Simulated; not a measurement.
Nudged elastic band run: C3H6N, charge +1

Input:

```yaml
crystal:
  periodic: [false, false, false]
  atoms:
    - { symbol: C, position_ang: [-1.432003, 0.9044, -1.480944] }
    - { symbol: C, position_ang: [-0.463092, 0.598726, -0.837812] }
    - { symbol: "N", position_ang: [0.641419, 0.220299, -0.068197] }
    - { symbol: C, position_ang: [0.331914, -0.784295, 1.015375] }
    - { symbol: H, position_ang: [-2.293927, 1.187595, -2.066479] }
    - { symbol: H, position_ang: [1.062857, 1.063196, 0.356786] }
    - { symbol: H, position_ang: [1.372968, -0.162059, -0.690557] }
    - { symbol: H, position_ang: [-0.072014, -1.683555, 0.536601] }
    - { symbol: H, position_ang: [-0.412183, -0.3393, 1.685708] }
    - { symbol: H, position_ang: [1.26407, -1.005016, 1.54952] }
total_charge: 1
magnetization:
  spin_polarized: true
basis:
  gaussian: { orbitals: def2-SVP }
hamiltonian:
  xc: pbe0
  dispersion: d4
neb:
  order_check: false
  images: 7
  f_tol: 0.03
  max_iterations: 60
  spring: 20.0
  final_atoms:
    - { symbol: C, position_ang: [-1.09675409, -0.00460162, -0.37948876] }
    - { symbol: C, position_ang: [-0.0018076, 0.25306656, -1.09426518] }
    - { symbol: "N", position_ang: [0.93181413, 0.0690876, 0.04007174] }
    - { symbol: C, position_ang: [-0.31283919, -0.22982343, 0.88043733] }
    - { symbol: H, position_ang: [-2.16272753, -0.04255261, -0.60341353] }
    - { symbol: H, position_ang: [1.4624176, 0.90381281, 0.32813981] }
    - { symbol: H, position_ang: [1.59747188, -0.71247181, -0.04539133] }
    - { symbol: H, position_ang: [0.30065194, 0.51364354, -2.10952291] }
    - { symbol: H, position_ang: [-0.43279243, 0.50082582, 1.69426775] }
    - { symbol: H, position_ang: [-0.28542571, -1.25099586, 1.28916608] }
  initial_path:
    images:
      - { positions_ang: [[-1.432003, 0.9044, -1.480944], [-0.463092, 0.598726, -0.837812], [0.641419, 0.220299, -0.068197], [0.331914, -0.784295, 1.015375], [-2.293927, 1.187595, -2.066479], [1.062857, 1.063196, 0.356786], [1.372968, -0.162059, -0.690557], [-0.072014, -1.683555, 0.536601], [-0.412183, -0.3393, 1.685708], [1.26407, -1.005016, 1.54952]] }
      - { positions_ang: [[-1.43471684, 0.86789324, -1.45797298], [-0.46505179, 0.56226235, -0.82016564], [0.64054667, 0.18278541, -0.05289534], [0.31528176, -0.79116573, 1.04397797], [-2.29262179, 1.15062623, -2.03748293], [1.07254863, 1.02751046, 0.35515775], [1.35630212, -0.22659105, -0.67342341], [-0.01185502, -1.42027322, 0.3462731], [-0.41706151, -0.32774901, 1.71080486], [1.23663677, -1.02530767, 1.58572762]] }
      - { positions_ang: [[-1.43743068, 0.83138648, -1.43500197], [-0.46701157, 0.5257987, -0.80251928], [0.63967433, 0.14527182, -0.03759367], [0.29864953, -0.79803646, 1.07258094], [-2.29131658, 1.11365745, -2.00848685], [1.08224025, 0.99182493, 0.3535295], [1.33963623, -0.29112311, -0.65628983], [0.04830396, -1.15699145, 0.1559452], [-0.42194001, -0.31619801, 1.73590171], [1.20920354, -1.04559935, 1.62193524]] }
      - { positions_ang: [[-1.44014452, 0.79487971, -1.41203095], [-0.46897136, 0.48933505, -0.78487292], [0.638802, 0.10775823, -0.02229201], [0.28201729, -0.80490719, 1.10118392], [-2.29001136, 1.07668868, -1.97949078], [1.09193188, 0.95613939, 0.35190126], [1.32297035, -0.35565516, -0.63915624], [0.10846295, -0.89370967, -0.0343827], [-0.42681852, -0.30464702, 1.76099857], [1.1817703, -1.06589102, 1.65814286]] }
      - { positions_ang: [[-1.44285836, 0.75837295, -1.38905994], [-0.47093115, 0.4528714, -0.76722656], [0.63792967, 0.07024464, -0.00699035], [0.26538505, -0.81177792, 1.12978689], [-2.28870615, 1.0397199, -1.9504947], [1.1016235, 0.92045386, 0.35027301], [1.30630447, -0.42018722, -0.62202265], [0.16862193, -0.63042789, -0.2247106], [-0.43169702, -0.29309603, 1.78609542], [1.15433707, -1.08618269, 1.69435048]] }
      - { positions_ang: [[-1.3563323, 0.56762931, -1.13666714], [-0.35365026, 0.40292019, -0.84898622], [0.71140078, 0.06995538, 0.00477517], [0.12082899, -0.66628929, 1.0674495], [-2.25721149, 0.76915177, -1.61372441], [1.19182203, 0.9162936, 0.34473971], [1.37909632, -0.49325837, -0.47786482], [0.20162943, -0.34441003, -0.69591368], [-0.43197087, -0.09461556, 1.76313851], [0.79439638, -1.12738598, 1.59305438]] }
      - { positions_ang: [[-1.26980623, 0.37688567, -0.88427435], [-0.23636937, 0.35296898, -0.93074587], [0.7848719, 0.06966612, 0.01654069], [-0.02372707, -0.52080067, 1.00511211], [-2.22571684, 0.49858364, -1.27695412], [1.28202055, 0.91213333, 0.33920641], [1.45188817, -0.56632952, -0.33370699], [0.23463694, -0.05839218, -1.16711676], [-0.43224473, 0.1038649, 1.74018159], [0.43445568, -1.16858927, 1.49175828]] }
      - { positions_ang: [[-1.18328016, 0.18614202, -0.63188156], [-0.11908848, 0.30301777, -1.01250552], [0.85834301, 0.06937686, 0.02830621], [-0.16828313, -0.37531205, 0.94277472], [-2.19422218, 0.22801552, -0.94018382], [1.37221907, 0.90797307, 0.33367311], [1.52468002, -0.63940066, -0.18954916], [0.26764444, 0.22762568, -1.63831983], [-0.43251858, 0.30234536, 1.71722467], [0.07451499, -1.20979257, 1.39046218]] }
      - { positions_ang: [[-1.09675409, -0.00460162, -0.37948876], [-0.0018076, 0.25306656, -1.09426518], [0.93181413, 0.0690876, 0.04007174], [-0.31283919, -0.22982343, 0.88043733], [-2.16272753, -0.04255261, -0.60341353], [1.4624176, 0.90381281, 0.32813981], [1.59747188, -0.71247181, -0.04539133], [0.30065194, 0.51364354, -2.10952291], [-0.43279243, 0.50082582, 1.69426775], [-0.28542571, -1.25099586, 1.28916608]] }
```

Command:

```bash
$ dft run input.yaml --threads 2 --pin off --max-ram 3072MiB --backend cpu --events-out ev --progress --plain --runs-dir out
```

Output, in part (warnings, iteration lines, the closing report on the highest movable image, with atoms numbered from 0):

```
NEB end point (image 0): max|allowed force component| = 1.904e-2 eV/Å (the criterion of neb.relax_end_points is 1.000e-2)
NEB end point (image 8): max|allowed force component| = 1.449e-2 eV/Å (the criterion of neb.relax_end_points is 1.000e-2)
NEB iter   1: max|band force component| = 3.769e1 eV/Å  barrier→ = 19.3281 eV  barrier← = 20.6505 eV  Δτ_max = 0.2000 Å  (369 SCF iters)
NEB iter   2: max|band force component| = 1.427e1 eV/Å  barrier→ = 9.5951 eV  barrier← = 10.9175 eV  Δτ_max = 0.2000 Å  (317 SCF iters)
NEB iter   3: max|band force component| = 6.760e0 eV/Å  barrier→ = 7.6014 eV  barrier← = 8.9238 eV  Δτ_max = 0.1997 Å  (259 SCF iters)
NEB iter   4: max|band force component| = 4.629e0 eV/Å  barrier→ = 6.9018 eV  barrier← = 8.2243 eV  Δτ_max = 0.2000 Å  (299 SCF iters)
NEB iter   5: max|band force component| = 4.663e0 eV/Å  barrier→ = 5.8081 eV  barrier← = 7.1305 eV  Δτ_max = 0.1006 Å  (250 SCF iters)
NEB iter   6: max|band force component| = 3.735e0 eV/Å  barrier→ = 4.6147 eV  barrier← = 5.9371 eV  Δτ_max = 0.1991 Å  (247 SCF iters)
NEB iter   7: max|band force component| = 4.658e0 eV/Å  barrier→ = 4.4182 eV  barrier← = 5.7406 eV  Δτ_max = 0.0999 Å  (265 SCF iters)
NEB iter   8: max|band force component| = 2.284e0 eV/Å  barrier→ = 4.4816 eV  barrier← = 5.8040 eV  Δτ_max = 0.0995 Å  (311 SCF iters)
NEB iter   9: max|band force component| = 2.554e0 eV/Å  barrier→ = 4.5299 eV  barrier← = 5.8523 eV  Δτ_max = 0.0499 Å  (267 SCF iters)
NEB iter  10: max|band force component| = 2.885e0 eV/Å  barrier→ = 4.2455 eV  barrier← = 5.5679 eV  Δτ_max = 0.0995 Å  (245 SCF iters)
NEB iter  11: max|band force component| = 1.520e0 eV/Å  barrier→ = 3.8470 eV  barrier← = 5.1694 eV  Δτ_max = 0.1833 Å  (251 SCF iters)
NEB iter  12: max|band force component| = 6.076e0 eV/Å  barrier→ = 3.7311 eV  barrier← = 5.0535 eV  Δτ_max = 0.0952 Å  (253 SCF iters)
NEB iter  13: max|band force component| = 1.170e0 eV/Å  barrier→ = 3.1956 eV  barrier← = 4.5180 eV  Δτ_max = 0.1896 Å  (251 SCF iters)
NEB iter  14: max|band force component| = 2.231e0 eV/Å  barrier→ = 2.7318 eV  barrier← = 4.0542 eV  Δτ_max = 0.0953 Å  (251 SCF iters)
NEB iter  15: max|band force component| = 2.539e0 eV/Å  barrier→ = 2.9542 eV  barrier← = 4.2766 eV  Δτ_max = 0.0477 Å  (252 SCF iters)
NEB iter  16: max|band force component| = 5.164e-1 eV/Å  barrier→ = 3.0861 eV  barrier← = 4.4085 eV  Δτ_max = 0.0952 Å  (236 SCF iters)
NEB iter  17: max|band force component| = 3.760e0 eV/Å  barrier→ = 3.2876 eV  barrier← = 4.6100 eV  CI = image 2  Δτ_max = 0.0951 Å  (252 SCF iters)
NEB iter  18: max|band force component| = 2.603e0 eV/Å  barrier→ = 3.5323 eV  barrier← = 4.8547 eV  CI = image 2  Δτ_max = 0.0956 Å  (302 SCF iters)
NEB iter  19: max|band force component| = 1.022e0 eV/Å  barrier→ = 3.5319 eV  barrier← = 4.8543 eV  CI = image 2  Δτ_max = 0.0961 Å  (261 SCF iters)
NEB iter  20: max|band force component| = 6.837e-1 eV/Å  barrier→ = 3.4279 eV  barrier← = 4.7503 eV  CI = image 2  Δτ_max = 0.0952 Å  (251 SCF iters)
NEB iter  21: max|band force component| = 3.774e-1 eV/Å  barrier→ = 3.3617 eV  barrier← = 4.6841 eV  CI = image 2  Δτ_max = 0.1913 Å  (252 SCF iters)
NEB iter  22: max|band force component| = 3.706e-1 eV/Å  barrier→ = 3.3039 eV  barrier← = 4.6263 eV  CI = image 2  Δτ_max = 0.0961 Å  (246 SCF iters)
NEB iter  23: max|band force component| = 3.462e-1 eV/Å  barrier→ = 3.2885 eV  barrier← = 4.6109 eV  CI = image 2  Δτ_max = 0.0891 Å  (251 SCF iters)
NEB iter  24: max|band force component| = 3.437e-1 eV/Å  barrier→ = 3.2801 eV  barrier← = 4.6025 eV  CI = image 2  Δτ_max = 0.0843 Å  (253 SCF iters)
NEB iter  25: max|band force component| = 1.835e-1 eV/Å  barrier→ = 3.2733 eV  barrier← = 4.5957 eV  CI = image 2  Δτ_max = 0.0702 Å  (254 SCF iters)
NEB iter  26: max|band force component| = 7.502e-2 eV/Å  barrier→ = 3.2692 eV  barrier← = 4.5916 eV  CI = image 2  Δτ_max = 0.0554 Å  (238 SCF iters)
NEB iter  27: max|band force component| = 7.852e-2 eV/Å  barrier→ = 3.2674 eV  barrier← = 4.5899 eV  CI = image 2  Δτ_max = 0.0277 Å  (260 SCF iters)
NEB iter  28: max|band force component| = 2.090e-1 eV/Å  barrier→ = 3.2664 eV  barrier← = 4.5888 eV  CI = image 2  Δτ_max = 0.0138 Å  (227 SCF iters)
NEB iter  29: max|band force component| = 1.155e-1 eV/Å  barrier→ = 3.2661 eV  barrier← = 4.5885 eV  CI = image 2  Δτ_max = 0.0138 Å  (216 SCF iters)
NEB iter  30: max|band force component| = 2.445e-2 eV/Å  barrier→ = 3.2659 eV  barrier← = 4.5884 eV  CI = image 2  Δτ_max = 0.0000 Å  (644 SCF iters)
Total energy: -4676.78101383 eV, -171.8685322223 hartree
Atom 0 at    -1.153826     0.698333    -1.600177 Å, force     0.010945    -0.003080     0.004248 eV/Å
Atom 1 at    -0.529554     0.184815    -0.608901 Å, force    -0.016705    -0.001128    -0.001382 eV/Å
Atom 2 at     0.727920     0.351064     0.077338 Å, force     0.006841    -0.003490    -0.000980 eV/Å
Atom 3 at     0.387646    -0.697990     1.099964 Å, force    -0.004742     0.010159    -0.012387 eV/Å
Atom 4 at    -2.064030     0.679975    -2.194457 Å, force     0.000736     0.001252    -0.001791 eV/Å
Atom 5 at     0.881580     1.295703     0.463128 Å, force    -0.003376     0.000802     0.001421 eV/Å
Atom 6 at     1.551225     0.123295    -0.501176 Å, force     0.001045     0.002427    -0.001602 eV/Å
Atom 7 at    -0.897159    -0.720699     0.161440 Å, force     0.006265    -0.001108     0.008802 eV/Å
Atom 8 at     0.122901    -0.296141     2.081950 Å, force     0.001762    -0.003782     0.002741 eV/Å
Atom 9 at     0.973307    -1.618363     1.020892 Å, force    -0.002770    -0.002051     0.000930 eV/Å
Dipole moment:     0.441266     0.107836     0.181950 e Å
```

It converged. The profile has 2 maxima (images 2, 6) with wells between them (image 4): this band takes more than one step, which may be the mechanism or a detour left from its start path. Neighbouring images differ by up to 3.2 eV, so the band resolves the path poorly. The order of the stationary point at the top wasn't checked. Limits of this set-up: the dipole of an ion depends on the origin.

Final band (atoms are numbered from 1 in the order of the input):

```tsv
image	path coordinate (Å)	energy (kcal/mol)	C4–H8 (Å)	C1–C4 (Å)	C2–H8 (Å)
0	0.00	0.0	1.10	3.49	2.69
1	1.10	2.4	1.10	3.45	2.42
2	2.21	75.3	1.59	3.41	1.24
3	3.26	53.1	2.56	3.64	1.10
4	4.32	51.4	2.82	3.45	1.10
5	5.37	52.6	3.09	3.19	1.10
6	6.43	53.4	3.36	2.92	1.10
7	7.48	4.8	3.14	1.81	1.08
8	8.54	-30.5	3.14	1.50	1.09
```

Time of the run: 9.3 min on 2 threads of Arm Neoverse V1, with other jobs on the host, peak memory 0.26 GiB.
